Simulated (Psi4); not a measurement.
# PBE/def2-TZVPP run of H3NO (hydroxylamine)

Aim: the vertical singlet–triplet gap of H3NO (hydroxylamine) at PBE/def2-TZVPP, from 2 runs. 

The results are computed with Psi4 1.11.

2 further runs of the same task are left out: 2 set aside as unsound or not needed. Runs told in other sessions of the task aren't counted.

## 1. The structure to begin with

H3NO has 5 atoms, charge 0, and is taken as a singlet. As SMILES, `NO`. The shape is that of a PBE0-D4/def2-TZVP optimisation. This is one conformer, not always the lowest.

Bond lengths: N1–O2 1.422 Å, N1–H3 1.016 Å, N1–H4 1.016 Å, O2–H5 0.960 Å. Angles: N1–O2–H5 102.8°, O2–N1–H3 104.5°, O2–N1–H4 104.5°, H3–N1–H4 106.0°.

## 2. Energy and gradient at PBE/def2-TZVPP

h3no.json reads:

```json
{
 "schema_name": "qcschema_input",
 "schema_version": 1,
 "molecule": {
  "schema_name": "qcschema_molecule",
  "schema_version": 2,
  "symbols": ["N", "O", "H", "H", "H"],
  "geometry": [-0.31203158, -0.68273915, -0.60692334, 0.68872958, 1.25863319, 0.96009425, -0.30743954, -2.24881188, 0.50412224, -2.15740583, -0.20756752, -0.84321469, 2.08816626, 1.88046647, -0.01405956],
  "molecular_charge": 0,
  "molecular_multiplicity": 1,
  "fix_symmetry": "c1"
 },
 "driver": "gradient",
 "model": {
  "method": "pbe",
  "basis": "def2-TZVPP"
 },
 "keywords": {
  "puream": true,
  "e_convergence": 1e-09,
  "d_convergence": 1e-08,
  "scf_type": "pk",
  "dft_radial_points": 99,
  "dft_spherical_points": 590,
  "scf_properties": ["MULLIKEN_CHARGES", "DIPOLE", "LOWDIN_CHARGES"]
 }
}
```

Launch:

```sh
psi4 --qcschema h3no.json -n 1 --memory 2200MB
```

stdout:

```text
[...]
  Running in c1 symmetry.
[...]
  Nuclear repulsion =   39.593666455499566
[...]
  Multiplicity = 1
[...]
  Nalpha       = 9
  Nbeta        = 9
[...]
    Number of basis functions: 104
[...]
   @RKS iter   1:  -131.39287648419958   -1.38577e-01   7.46323e-03 ADIIS/DIIS
[...]
   @RKS iter  10:  -131.63356125072283   -6.08225e-12   5.92309e-09 DIIS
[...]
    Orbital Energies [Eh]
    ---------------------
    Doubly Occupied:
       1A    -18.769607     2A    -14.014045     3A     -0.973460
       4A     -0.730173     5A     -0.454744     6A     -0.450647
       7A     -0.386586     8A     -0.241359     9A     -0.213261
[...]
  @RKS Final Energy:  -131.63356125072283
   => Energetics <=
    Nuclear Repulsion Energy =             39.5936664554995659
    One-Electron Energy =                -258.2390855989190754
    Two-Electron Energy =                 103.4645349518643229
    DFT Exchange-Correlation Energy =     -16.4526770591676588
    Empirical Dispersion Energy =           0.0000000000000000
    VV10 Nonlocal Energy =                  0.0000000000000000
    Total Energy =                       -131.6335612507228348
[...]
 Multipole Moments:
 ------------------------------------------------------------------------------------
     Multipole            Electronic (a.u.)      Nuclear  (a.u.)        Total (a.u.)
 ------------------------------------------------------------------------------------
 L = 1.  Multiply by 2.5417464519 to convert [e a0] to [Debye]
 Dipole X            :          0.3678956           -0.4672831           -0.0993876
 Dipole Y            :          0.5822872           -0.7320415           -0.1497543
 Dipole Z            :          0.3763435           -0.4650567           -0.0887133
 Magnitude           :                                                    0.2004352
[...]
  Mulliken Charges: (a.u.)
   Center  Symbol    Alpha    Beta     Spin     Total
       1     N     3.62355  3.62355  0.00000 -0.24709
       2     O     4.15060  4.15060  0.00000 -0.30120
       3     H     0.41822  0.41822  0.00000  0.16355
       4     H     0.41821  0.41821  0.00000  0.16358
       5     H     0.38942  0.38942  0.00000  0.22116
   Total alpha =  9.00000, Total beta =  9.00000, Total charge = -0.00000
  Lowdin Charges: (a.u.)
   Center  Symbol    Alpha    Beta     Spin     Total
       1     N     3.43333  3.43333  0.00000  0.13334
[...]
  -Total Gradient:
     Atom            X                  Y                   Z
    ------   -----------------  -----------------  -----------------
       1       -0.002279328986     0.006302606100     0.012666921518
       2        0.001299556666    -0.008238571622    -0.014251068228
       3        0.000733265412     0.006206487230    -0.004215401768
       4        0.007403605615    -0.001180942889     0.000654830401
       5       -0.007158085687    -0.003089948971     0.005145347183
[...]
```

The result, in JSON:

```text
{
 "driver": "gradient",
 "model": {
  "method": "pbe",
  "basis": "def2-TZVPP"
 },
 "success": true,
 "return_result": [-0.0022793289859928123, 0.006302606100156372, 0.012666921518376673, 0.0012995566663742408, -0.008238571621622288, -0.014251068227716102, 0.0007332654116258587, 0.0062064872304041785, -0.004215401768154103, 0.007403605614745734, -0.001180942888772754, 0.0006548304014542469, -0.007158085687450355, -0.003089948970976003, 0.0051453471827516695],
 "properties": {
  "calcinfo_nbasis": 104,
  "calcinfo_nmo": 104,
  "calcinfo_nalpha": 9,
  "calcinfo_nbeta": 9,
  "calcinfo_natom": 5,
  "nuclear_repulsion_energy": 39.593666455499566,
  "return_energy": -131.63356125072283,
  "return_gradient": [-0.0022793289859928123, 0.006302606100156372, 0.012666921518376673, 0.0012995566663742408, -0.008238571621622288, -0.014251068227716102, 0.0007332654116258587, 0.0062064872304041785, -0.004215401768154103, 0.007403605614745734, -0.001180942888772754, 0.0006548304014542469, -0.007158085687450355, -0.003089948970976003, 0.0051453471827516695],
  "scf_one_electron_energy": -258.2390855989191,
  "scf_two_electron_energy": 103.46453495186432,
  "scf_xc_energy": -16.45267705916766,
  "scf_dipole_moment": [-0.0993875884748201, -0.14975429988591715, -0.08871326521511436],
  "scf_total_energy": -131.63356125072283,
  "scf_total_gradient": [-0.0022793289859928123, 0.006302606100156372, 0.012666921518376673, 0.0012995566663742408, -0.008238571621622288, -0.014251068227716102, 0.0007332654116258587, 0.0062064872304041785, -0.004215401768154103, 0.007403605614745734, -0.001180942888772754, 0.0006548304014542469, -0.007158085687450355, -0.003089948970976003, 0.0051453471827516695],
  "scf_iterations": 10
 }
}
```

Wall time 14 s (1 thread of Intel Xeon 6975P-C (Granite Rapids), shared host); peak memory 0.84 GiB.

## 3. The triplet

h3no.xyz reads:

```xyz
5
H3NO
N     -0.165120    -0.361290    -0.321170
O      0.364460     0.666040     0.508060
H     -0.162690    -1.190020     0.266770
H     -1.141650    -0.109840    -0.446210
H      1.105010     0.995100    -0.007440
```

calc.py reads:

```python
import psi4

psi4.set_memory('2200 MB')
psi4.set_num_threads(1)
psi4.set_output_file('psi4.out', False)

with open('h3no.xyz') as f:
    atoms = ''.join(f.readlines()[2:])
mol = psi4.geometry('0 3\n' + atoms + 'symmetry c1')

options = {'basis': 'def2-TZVPP', 'reference': 'uks', 'puream': True, 'e_convergence': 1e-09, 'd_convergence': 1e-08, 'scf_type': 'pk', 'dft_radial_points': 99, 'dft_spherical_points': 590, 'maxiter': 100}
psi4.set_options(options)

e = psi4.gradient("pbe", molecule=mol)
print('gradient / Eh bohr^-1')
print(e.np.round(6))
for k, v in sorted(psi4.core.scalar_variables().items()):
    print(f'{k:45s} {v:18.10f}')
```

Launch:

```sh
python calc.py
```

psi4.out (excerpt; [...] marks lines left out):

```text
[...]
  Running in c1 symmetry.
[...]
  Nuclear repulsion =   39.593666393662183
[...]
  Multiplicity = 3
[...]
  Nalpha       = 10
  Nbeta        = 8
[...]
    Number of basis functions: 104
[...]
   @UKS iter   1:  -131.10954036219113    1.44759e-01   8.05219e-03 ADIIS/DIIS
[...]
   @UKS iter  24:  -131.40221394667913   -7.85576e-11   5.56927e-09 DIIS
[...]
   @S^2 Observed:                2.002889815E+00
[...]
  @UKS Final Energy:  -131.40221394667913
   => Energetics <=
    Nuclear Repulsion Energy =             39.5936663936621827
    One-Electron Energy =                -257.1068843785920421
    Two-Electron Energy =                 102.5008212935792073
    DFT Exchange-Correlation Energy =     -16.3898172553284809
    Empirical Dispersion Energy =           0.0000000000000000
    VV10 Nonlocal Energy =                  0.0000000000000000
    Total Energy =                       -131.4022139466791259
  UHF NO Occupations:
  HONO-2 :    8  A 1.9993212
  HONO-1 :    9  A 1.0000000
[...]
 Multipole Moments:
 ------------------------------------------------------------------------------------
     Multipole            Electronic (a.u.)      Nuclear  (a.u.)        Total (a.u.)
 ------------------------------------------------------------------------------------
 L = 1.  Multiply by 2.5417464519 to convert [e a0] to [Debye]
 Dipole X            :          0.3868306           -0.4672831           -0.0804526
 Dipole Y            :          0.5403866           -0.7320415           -0.1916549
 Dipole Z            :          0.2870181           -0.4650567           -0.1780386
 Magnitude           :                                                    0.2736822
[...]
  -Total Gradient:
     Atom            X                  Y                   Z
    ------   -----------------  -----------------  -----------------
       1        0.077637499145     0.073565953801     0.005058484692
       2       -0.051700778330    -0.084183452058    -0.055391013511
       3       -0.006249850275     0.039316239689     0.014655560142
       4        0.022108060132     0.008068929049     0.034913667003
       5       -0.041795965299    -0.036768020139     0.000764036490
[...]
```

Standard output:

```text
gradient / Eh bohr^-1
[[ 0.077637  0.073566  0.005058]
 [-0.051701 -0.084183 -0.055391]
 [-0.00625   0.039316  0.014656]
 [ 0.022108  0.008069  0.034914]
 [-0.041796 -0.036768  0.000764]]
CURRENT ENERGY                                   -131.4022139467
CURRENT REFERENCE ENERGY                         -131.4022139467
DD SOLVATION ENERGY                                 0.0000000000
DFT FUNCTIONAL TOTAL ENERGY                      -131.4022139467
DFT TOTAL ENERGY                                 -131.4022139467
DFT VV10 ENERGY                                     0.0000000000
DFT XC ENERGY                                     -16.3898172553
GRID ELECTRONS ALPHA                               10.0000000254
GRID ELECTRONS BETA                                 8.0000000071
GRID ELECTRONS TOTAL                               18.0000000325
NUCLEAR REPULSION ENERGY                           39.5936663937
ONE-ELECTRON ENERGY                              -257.1068843786
PCM POLARIZATION ENERGY                             0.0000000000
PE ENERGY                                           0.0000000000
SCF ITERATION ENERGY                             -131.4022139467
SCF ITERATIONS                                     24.0000000000
SCF TOTAL ENERGY                                 -131.4022139467
TWO-ELECTRON ENERGY                               102.5008212936
XC GRID RADIAL POINTS                              99.0000000000
XC GRID SPHERICAL POINTS                          590.0000000000
XC GRID TOTAL POINTS                           281112.0000000000
```

It took 33 s on 1 thread of Intel Xeon 6975P-C (Granite Rapids), shared host; peak memory 0.84 GiB.

## 4. Results

Level: PBE/def2-TZVPP.

| quantity | value |
| --- | --- |
| singlet: total energy | -131.63356 Eh |
| singlet: dipole moment | 0.51 D |
| singlet: HOMO energy | -5.80 eV |
| singlet: LUMO energy | 0.34 eV |
| singlet: HOMO–LUMO gap | 6.15 eV |
| singlet: largest force on an atom | 0.849 eV/Å |
| triplet: total energy | -131.40221 Eh |
| triplet: dipole moment | 0.70 D |
| triplet: HOMO energy (highest over α and β) | -0.80 eV |
| triplet: ⟨S²⟩ | 2.003 |
| triplet: largest force on an atom | 5.824 eV/Å |
| vertical energy of the triplet above the singlet | 6.295 eV |

**Reading.** At this shape the triplet lies 6.30 eV (607 kJ/mol) above the singlet. The largest force (singlet) is 0.85 eV/Å: the shape isn't a stationary point for this species at this level.
